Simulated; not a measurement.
# C₂H₅FS₂: two torsions

Aim: map the energy of C2H5FS2, SMILES FCSCS over two coordinates, and find its wells, ridges and stiffness.

The runs use an electronic-structure code; RKS PBE-D4/def2-TZVP.

### 1 The starting structure

10 atoms, charge 0, spin multiplicity 1.

Atoms are counted from 1 here; the program's logs count them from 0.

Bond lengths: F1–C2 1.381 Å, C2–S3 1.808 Å, C2–H6 1.113 Å, C2–H7 1.111 Å, S3–C4 1.830 Å, C4–S5 1.831 Å, C4–H8 1.107 Å, C4–H9 1.108 Å, S5–H10 1.363 Å. Angles: F1–C2–S3 112.9°, F1–C2–H6 108.8°, F1–C2–H7 110.1°, S3–C2–H6 108.3°, S3–C2–H7 106.2°, H6–C2–H7 110.5°, C2–S3–C4 98.5°, S3–C4–S5 116.9°, S3–C4–H8 106.0°, S3–C4–H9 109.0°, S5–C4–H8 111.3°, S5–C4–H9 105.4°, H8–C4–H9 108.1°, C4–S5–H10 95.8°.

Coordinates:

```xyz
10
C2H5FS2
F    -1.6866   -0.3630    1.5101
C    -0.6790    0.5592    1.3046
S     0.9149   -0.2110    0.9361
C     0.5275   -0.8522   -0.7335
S     0.1323    0.3846   -2.0240
H    -0.9588    1.2121    0.4474
H    -0.5244    1.1670    2.2220
H     1.3929   -1.4770   -1.0280
H    -0.3636   -1.5076   -0.6712
H     1.3280    1.0368   -1.9606
```

This geometry comes from a loose relaxation at PBE in a small basis, which is not shown.

### 2 Geometry optimisation

File input.yaml:

```yaml
crystal:
  periodic: [false, false, false]
  atoms:
    - { symbol: F, position_ang: [-1.686581, -0.363034, 1.510119] }
    - { symbol: C, position_ang: [-0.679048, 0.559236, 1.304587] }
    - { symbol: S, position_ang: [0.91487, -0.21099, 0.936094] }
    - { symbol: C, position_ang: [0.527506, -0.85225, -0.733542] }
    - { symbol: S, position_ang: [0.132328, 0.384591, -2.023975] }
    - { symbol: H, position_ang: [-0.958777, 1.212101, 0.447384] }
    - { symbol: H, position_ang: [-0.524383, 1.167037, 2.221984] }
    - { symbol: H, position_ang: [1.392862, -1.476984, -1.027958] }
    - { symbol: H, position_ang: [-0.363612, -1.507557, -0.671225] }
    - { symbol: H, position_ang: [1.328035, 1.036751, -1.960567] }
basis:
  gaussian: { orbitals: def2-TZVP }
hamiltonian:
  xc: pbe
  dispersion: d4
output:
  forces: true
relax:
  f_tol: 0.003
  max_steps: 120
```

The run is started by

```sh
dft run input.yaml --threads 1 --pin off --max-ram 2560MiB --backend cpu --events-out ev --progress --plain --runs-dir out
```

The program printed (excerpt; [...] marks lines left out):

```text
Warning: RAYON_NUM_THREADS=1 ignored (pool sized by the plan → 1); use --threads N
[...]
Functional definition: PBE
[...]
1258 factors; their error is unknown
[...]
mean field -26530.92129646 eV, -974.9933743407 hartree, gradient 6.5e-5 eV, S^2 0.000000; 0 other end points of the search recorded, 0 dependent functions left out
[...]
reference -26530.92133280 eV, -974.9933756762 hartree; 29, 29 occupied and 168, 168 virtual orbitals, 1258 factors
relax step   1: F+E_penalty+E_count = -26531.16106487 eV  Δ(F+E_penalty+E_count) = +0.000e0 eV  max|allowed force component| = 6.469e-1 eV/Å  Δτ_max = 0.0000 Å  (30 SCF iters, accepted)
[...]
relax step   5: F+E_penalty+E_count = -26531.18059590 eV  Δ(F+E_penalty+E_count) = -1.237e-4 eV  max|allowed force component| = 3.665e-3 eV/Å  Δτ_max = 0.0035 Å  (33 SCF iters, accepted)
[...]
relax step   6: F+E_penalty+E_count = -26531.18059928 eV  Δ(F+E_penalty+E_count) = -3.383e-6 eV  max|allowed force component| = 1.611e-3 eV/Å  Δτ_max = 0.0022 Å  (34 SCF iters, accepted)
1258 factors; their error is unknown
[...]
mean field -26530.94126819 eV, -974.9941082881 hartree, gradient 9.3e-6 eV, S^2 0.000000; 1 other end points of the search recorded, 0 dependent functions left out
[...]
reference -26530.94130415 eV, -974.9941096096 hartree; 29, 29 occupied and 168, 168 virtual orbitals, 1258 factors
Total energy: -26531.18063524 eV, -975.0029048649 hartree
Atom 0 at    -1.703271    -0.346844     1.568922 Å, force    -0.000490     0.001192    -0.000242 eV/Å
Atom 1 at    -0.671815     0.565375     1.305301 Å, force    -0.001504    -0.001611    -0.000026 eV/Å
Atom 2 at     0.887795    -0.231967     0.934915 Å, force     0.001477     0.000982     0.000206 eV/Å
Atom 3 at     0.526284    -0.851843    -0.741026 Å, force    -0.000614    -0.000481    -0.000911 eV/Å
Atom 4 at     0.144600     0.390944    -2.016744 Å, force    -0.001259    -0.000049     0.000282 eV/Å
Atom 5 at    -0.980180     1.182841     0.447260 Å, force     0.000049    -0.000301     0.000116 eV/Å
Atom 6 at    -0.510367     1.181043     2.201758 Å, force     0.000832     0.000145     0.000168 eV/Å
Atom 7 at     1.398560    -1.450869    -1.029375 Å, force     0.000352    -0.000188     0.000694 eV/Å
Atom 8 at    -0.348472    -1.514168    -0.706660 Å, force    -0.000017    -0.000433    -0.000167 eV/Å
Atom 9 at     1.340066     1.024388    -1.961450 Å, force     0.001174     0.000743    -0.000120 eV/Å
Dipole moment:     0.244585     0.119750    -0.102245 e Å
```

Wall time 46 s (1 thread of Arm Neoverse V2, shared host); peak memory 0.25 GiB.

Step by step:

| step | energy from step 1 (eV) | largest force component (eV/Å) |
| --- | --- | --- |
| 1 | 0.0000 | 0.6469 |
| 2 | -0.0141 | 0.3937 |
| 3 | -0.0189 | 0.1071 |
| 4 | -0.0194 | 0.0402 |
| 5 | -0.0195 | 0.0037 |
| 6 | -0.0195 | 0.0016 |

Distances of close pairs at the start and the end, largest changes first:

| bond | before (Å) | after (Å) | change (Å) |
| --- | --- | --- | --- |
| F1–C2 | 1.381 | 1.402 | +0.021 |
| C2–S3 | 1.808 | 1.790 | -0.018 |
| C2–H6 | 1.113 | 1.101 | -0.012 |
| C2–H7 | 1.111 | 1.099 | -0.012 |
| C4–H8 | 1.107 | 1.097 | -0.010 |
| C4–H9 | 1.108 | 1.098 | -0.010 |
| S5–H10 | 1.363 | 1.354 | -0.009 |
| C4–S5 | 1.831 | 1.821 | -0.009 |

### 3 Plan of the scan

The axes are (1) dihedral C2–S3–C4–S5: 9 values from −180 to 140 °, periodic; (2) dihedral F1–C2–S3–C4: 9 values from −180 to 140 °, periodic.

Nothing else is relaxed (all other coordinates rigid). Energies count from the relaxed molecule at the same level.

Of the runs on the grid, 3 are shown in the steps below; the others differ only in the two coordinates.

### 4 The run at dihedral C2–S3–C4–S5 = −60°, dihedral F1–C2–S3–C4 = 20°

File input.yaml:

```yaml
crystal:
  periodic: [false, false, false]
  atoms:
    - { symbol: F, position_ang: [-1.703271, -0.346844, 1.568922] }
    - { symbol: C, position_ang: [-0.671815, 0.565375, 1.305301] }
    - { symbol: S, position_ang: [0.887795, -0.231967, 0.934915] }
    - { symbol: C, position_ang: [0.284145, -1.88852, 0.471073] }
    - { symbol: S, position_ang: [-0.646262, -2.812387, 1.735379] }
    - { symbol: H, position_ang: [-0.98018, 1.182841, 0.44726] }
    - { symbol: H, position_ang: [-0.510367, 1.181043, 2.201758] }
    - { symbol: H, position_ang: [-0.324117, -1.740248, -0.429414] }
    - { symbol: H, position_ang: [1.135846, -2.529199, 0.208032] }
    - { symbol: H, position_ang: [-1.659164, -1.920806, 1.847455] }
basis:
  gaussian: { orbitals: def2-TZVP }
hamiltonian:
  xc: pbe
  dispersion: d4
output:
  forces: true
```

The run is started by

```sh
dft run input.yaml --threads 1 --pin off --max-ram 2560MiB --backend cpu --events-out ev --progress --plain --runs-dir out
```

The program printed:

```text
Warning: RAYON_NUM_THREADS=1 ignored (pool sized by the plan → 1); use --threads N
Engine: dft, aarch64-unknown-linux-gnu
Functional definition: PBE
  parameter kappa = 0.804
  parameter beta = 0.06672455060314922
  exchange = pbe_x(kappa = kappa, mu = beta*pi^2/3)
  correlation = pbe_c(beta = beta)
1258 factors; their error is unknown
mean field evaluation 1: about -26522.5370 eV, gradient 5.8e1 eV
mean field evaluation 2: about -26507.3378 eV, gradient 9.2e1 eV
mean field evaluation 4: about -26530.0924 eV, gradient 5.4e0 eV
mean field evaluation 8: about -26530.1568 eV, gradient 3.2e-1 eV
mean field evaluation 16: about -26530.1267 eV, gradient 8.5e-4 eV
mean field -26530.12669903 eV, -974.9641734235 hartree, gradient 5.9e-5 eV, S^2 0.000000; 0 other end points of the search recorded, 0 dependent functions left out
the calculation of the forces begins
reference -26530.12673490 eV, -974.9641747416 hartree; 29, 29 occupied and 168, 168 virtual orbitals, 1258 factors
Total energy: -26530.37688192 eV, -974.9733674753 hartree
Atom 0 at    -1.703271    -0.346844     1.568922 Å, force    -0.537643     1.751019    -0.156610 eV/Å
Atom 1 at    -0.671815     0.565375     1.305301 Å, force    -0.263499     0.483784    -0.155642 eV/Å
Atom 2 at     0.887795    -0.231967     0.934915 Å, force     1.083200    -0.574378     0.329626 eV/Å
Atom 3 at     0.284145    -1.888520     0.471073 Å, force    -0.620091     0.126229    -0.249211 eV/Å
Atom 4 at    -0.646262    -2.812387     1.735379 Å, force     0.385236    -0.917193     0.121474 eV/Å
Atom 5 at    -0.980180     1.182841     0.447260 Å, force    -0.262354    -0.041838     0.113065 eV/Å
Atom 6 at    -0.510367     1.181043     2.201758 Å, force    -0.119955     0.073865    -0.052464 eV/Å
Atom 7 at    -0.324117    -1.740248    -0.429414 Å, force    -0.074929    -0.262585    -0.051794 eV/Å
Atom 8 at     1.135846    -2.529199     0.208032 Å, force     0.125240     0.260747     0.044974 eV/Å
Atom 9 at    -1.659164    -1.920806     1.847455 Å, force     0.284794    -0.899650     0.056582 eV/Å
Dipole moment:    -0.079681     0.407895    -0.225359 e Å
```

It took 6.2 s on 1 thread of Arm Neoverse V2, shared host; peak memory 0.24 GiB.

That is 0.804 eV from the zero.

### 5 The run at dihedral C2–S3–C4–S5 = 60°, dihedral F1–C2–S3–C4 = 60°

File input.yaml:

```yaml
crystal:
  periodic: [false, false, false]
  atoms:
    - { symbol: F, position_ang: [-1.703271, -0.346844, 1.568922] }
    - { symbol: C, position_ang: [-0.671815, 0.565375, 1.305301] }
    - { symbol: S, position_ang: [0.887795, -0.231967, 0.934915] }
    - { symbol: C, position_ang: [0.400612, -1.193037, -0.535701] }
    - { symbol: S, position_ang: [-0.217782, -0.253726, -1.968509] }
    - { symbol: H, position_ang: [-0.98018, 1.182841, 0.44726] }
    - { symbol: H, position_ang: [-0.510367, 1.181043, 2.201758] }
    - { symbol: H, position_ang: [1.283395, -1.783776, -0.808767] }
    - { symbol: H, position_ang: [-0.407475, -1.88678, -0.269673] }
    - { symbol: H, position_ang: [0.920085, 0.448886, -2.18074] }
basis:
  gaussian: { orbitals: def2-TZVP }
hamiltonian:
  xc: pbe
  dispersion: d4
output:
  forces: true
```

The run is started by

```sh
dft run input.yaml --threads 1 --pin off --max-ram 2560MiB --backend cpu --events-out ev --progress --plain --runs-dir out
```

The program printed (excerpt; [...] marks lines left out):

```text
Warning: RAYON_NUM_THREADS=1 ignored (pool sized by the plan → 1); use --threads N
[...]
Functional definition: PBE
[...]
1258 factors; their error is unknown
[...]
mean field -26530.91683045 eV, -974.9932102177 hartree, gradient 6.0e-5 eV, S^2 0.000000; 0 other end points of the search recorded, 0 dependent functions left out
[...]
reference -26530.91686674 eV, -974.9932115512 hartree; 29, 29 occupied and 168, 168 virtual orbitals, 1258 factors
Total energy: -26531.15824481 eV, -975.0020820318 hartree
Atom 0 at    -1.703271    -0.346844     1.568922 Å, force     0.074338     0.028692     0.027377 eV/Å
Atom 1 at    -0.671815     0.565375     1.305301 Å, force    -0.121606     0.055019    -0.097851 eV/Å
Atom 2 at     0.887795    -0.231967     0.934915 Å, force     0.074697    -0.180690     0.086220 eV/Å
Atom 3 at     0.400612    -1.193037    -0.535701 Å, force     0.004244     0.076354    -0.030230 eV/Å
Atom 4 at    -0.217782    -0.253726    -1.968509 Å, force    -0.006380     0.017862    -0.008822 eV/Å
Atom 5 at    -0.980180     1.182841     0.447260 Å, force    -0.087513    -0.060097     0.018691 eV/Å
Atom 6 at    -0.510367     1.181043     2.201758 Å, force     0.046916     0.027221    -0.016705 eV/Å
Atom 7 at     1.283395    -1.783776    -0.808767 Å, force     0.012631     0.010598     0.013990 eV/Å
Atom 8 at    -0.407475    -1.886780    -0.269673 Å, force    -0.002379     0.031103     0.014147 eV/Å
Atom 9 at     0.920085     0.448886    -2.180740 Å, force     0.005052    -0.006062    -0.006817 eV/Å
Dipole moment:     0.236573     0.117941    -0.075423 e Å
```

It took 6.1 s on 1 thread of Arm Neoverse V2, shared host; peak memory 0.23 GiB.

On the map this point reads 0.022 eV.

### 6 The run at dihedral C2–S3–C4–S5 = −180°, dihedral F1–C2–S3–C4 = 20°

File input.yaml:

```yaml
crystal:
  periodic: [false, false, false]
  atoms:
    - { symbol: F, position_ang: [-1.703271, -0.346844, 1.568922] }
    - { symbol: C, position_ang: [-0.671815, 0.565375, 1.305301] }
    - { symbol: S, position_ang: [0.887795, -0.231967, 0.934915] }
    - { symbol: C, position_ang: [0.284145, -1.88852, 0.471073] }
    - { symbol: S, position_ang: [1.537625, -3.119756, -0.009035] }
    - { symbol: H, position_ang: [-0.98018, 1.182841, 0.44726] }
    - { symbol: H, position_ang: [-0.510367, 1.181043, 2.201758] }
    - { symbol: H, position_ang: [-0.2999, -2.241604, 1.329599] }
    - { symbol: H, position_ang: [-0.389838, -1.805389, -0.391419] }
    - { symbol: H, position_ang: [2.185774, -3.134936, 1.179713] }
basis:
  gaussian: { orbitals: def2-TZVP }
hamiltonian:
  xc: pbe
  dispersion: d4
output:
  forces: true
```

The run is started by

```sh
dft run input.yaml --threads 1 --pin off --max-ram 2560MiB --backend cpu --events-out ev --progress --plain --runs-dir out
```

The program printed (excerpt; [...] marks lines left out):

```text
Warning: RAYON_NUM_THREADS=1 ignored (pool sized by the plan → 1); use --threads N
[...]
Functional definition: PBE
[...]
1258 factors; their error is unknown
[...]
mean field -26530.53685338 eV, -974.9792463180 hartree, gradient 4.0e-5 eV, S^2 0.000000; 0 other end points of the search recorded, 0 dependent functions left out
[...]
reference -26530.53689049 eV, -974.9792476818 hartree; 29, 29 occupied and 168, 168 virtual orbitals, 1258 factors
Total energy: -26530.76303000 eV, -974.9875581553 hartree
Atom 0 at    -1.703271    -0.346844     1.568922 Å, force     0.114091     0.234648     0.122493 eV/Å
Atom 1 at    -0.671815     0.565375     1.305301 Å, force    -0.692118     0.192763    -0.059670 eV/Å
Atom 2 at     0.887795    -0.231967     0.934915 Å, force     1.267303    -0.442001    -0.007274 eV/Å
Atom 3 at     0.284145    -1.888520     0.471073 Å, force    -0.423565    -0.284186    -0.005574 eV/Å
Atom 4 at     1.537625    -3.119756    -0.009035 Å, force    -0.077421     0.508427     0.114395 eV/Å
Atom 5 at    -0.980180     1.182841     0.447260 Å, force    -0.199688    -0.022157     0.090076 eV/Å
Atom 6 at    -0.510367     1.181043     2.201758 Å, force    -0.078807     0.109428    -0.039270 eV/Å
Atom 7 at    -0.299900    -2.241604     1.329599 Å, force     0.057875    -0.185912    -0.166497 eV/Å
Atom 8 at    -0.389838    -1.805389    -0.391419 Å, force     0.020092    -0.087173    -0.080632 eV/Å
Atom 9 at     2.185774    -3.134936     1.179713 Å, force     0.012238    -0.023837     0.031954 eV/Å
Dipole moment:    -0.123682     0.182549     0.111012 e Å
```

Run time: 5.9 s. Hardware: 1 thread of Arm Neoverse V2, shared host; peak memory 0.23 GiB.

That is 0.418 eV from the zero.

### 7 Energy over the grid

81 points were computed. Energies in eV, from the relaxed molecule at the same level:

```csv
"dihedral F1–C2–S3–C4 (°) ↓, dihedral C2–S3–C4–S5 (°) →",−180,−140,−100,−60,−20,20,60,100,140
140,0.379,0.372,0.357,0.392,0.619,0.466,0.257,0.358,0.431
100,0.206,0.201,0.166,0.188,0.470,0.279,0.074,0.183,0.250
60,0.168,0.167,0.123,0.288,0.611,0.252,0.022,0.118,0.193
20,0.418,0.428,0.363,0.804,2.553,1.308,0.313,0.359,0.435
−20,0.435,0.442,0.395,0.360,2.019,2.140,0.570,0.394,0.468
−60,0.187,0.180,0.162,0.126,0.224,0.482,0.268,0.192,0.231
−100,0.211,0.208,0.188,0.240,0.399,0.222,0.120,0.211,0.254
−140,0.385,0.400,0.357,0.359,0.677,0.456,0.217,0.335,0.408
−180,0.463,0.466,0.439,0.433,0.606,0.509,0.303,0.397,0.484
```

On the same grid, dipole moment (D):

```tsv
dihedral F1–C2–S3–C4 (°) ↓, dihedral C2–S3–C4–S5 (°) →	−180	−140	−100	−60	−20	20	60	100	140
140	2.03	2.24	2.44	2.48	2.55	2.27	1.69	1.41	1.71
100	1.43	1.94	2.35	2.47	2.33	2.23	1.60	0.89	0.93
60	0.98	1.65	2.13	2.31	1.86	1.67	1.32	0.68	0.49
20	1.19	1.68	1.87	2.27	2.04	1.30	1.20	1.21	1.11
−20	1.62	1.67	1.55	1.29	1.86	1.54	1.45	1.71	1.73
−60	2.07	1.72	1.09	0.40	0.50	1.03	1.69	2.15	2.21
−100	2.43	2.01	1.34	0.86	1.35	1.53	1.94	2.37	2.52
−140	2.58	2.34	1.85	1.58	1.79	2.05	2.07	2.29	2.49
−180	2.43	2.45	2.28	2.17	2.18	2.10	1.92	1.96	2.24
```

### 8 Outcome

| quantity | value |
| --- | --- |
| lowest point | dihedral C2–S3–C4–S5 = 60°, dihedral F1–C2–S3–C4 = 60°, 0.022 eV |
| highest computed point | dihedral C2–S3–C4–S5 = −20°, dihedral F1–C2–S3–C4 = 20°, 2.531 eV above the lowest |
| dipole moment (D) | 0.40 at dihedral C2–S3–C4–S5 = −60°, dihedral F1–C2–S3–C4 = −60° to 2.58 at dihedral C2–S3–C4–S5 = −180°, dihedral F1–C2–S3–C4 = −140°; 1.32 at the lowest point |
| time for the whole task | 9.2 min on 1 thread, shared host |

In words: The lowest computed point is at dihedral C2–S3–C4–S5 = 60°, dihedral F1–C2–S3–C4 = 60°, 0.022 eV from the relaxed molecule at the same level. The highest computed point, dihedral C2–S3–C4–S5 = −20°, dihedral F1–C2–S3–C4 = 20°, lies 2.531 eV above the lowest. Between some neighbouring points the energy changes steeply, from close contacts of the rigid frames or a change of state; the map doesn't tell which.
